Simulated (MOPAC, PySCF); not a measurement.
C₃H₆O, SMILES `CC(C)=O`, neutral singlet in the gas phase. 

Z-matrix (Å, degrees):
```
C
O 1 1.2043
C 1 1.5068 2 121.70
H 3 1.0864 1 109.95 2 -0.25
H 3 1.0916 4 109.80 1 121.38
H 3 1.0916 4 109.77 5 117.30
C 1 1.5069 2 121.71 3 180.00
H 7 1.0864 1 109.96 2 -0.24
H 7 1.0916 8 109.80 1 121.38
H 7 1.0916 8 109.77 9 117.30
```
Charge 0, spin multiplicity 1.

All levels are single points at this geometry (CAM-B3LYP-D3(BJ)/def2-TZVP); Pople sets use spherical d functions. Orbital energies aren't observables, and empty levels follow the basis.

PM3 in MOPAC gives dipole (D) = 2.70.

Problem. Estimate the dipole (D) from each of these levels: CAM-B3LYP-D3(BJ)/def2-TZVP in PySCF; B3LYP/6-311+G** in PySCF; BP86/6-31G* in PySCF; HF/3-21G in PySCF; AM1 in MOPAC.

Solution. 
```json
[
 {"level": "CAM-B3LYP-D3(BJ)/def2-TZVP in PySCF", "dipole (D)": "3.05"},
 {"level": "B3LYP/6-311+G** in PySCF", "dipole (D)": "3.13"},
 {"level": "BP86/6-31G* in PySCF", "dipole (D)": "2.68"},
 {"level": "HF/3-21G in PySCF", "dipole (D)": "3.11"},
 {"level": "AM1 in MOPAC", "dipole (D)": "2.73"}
]
```
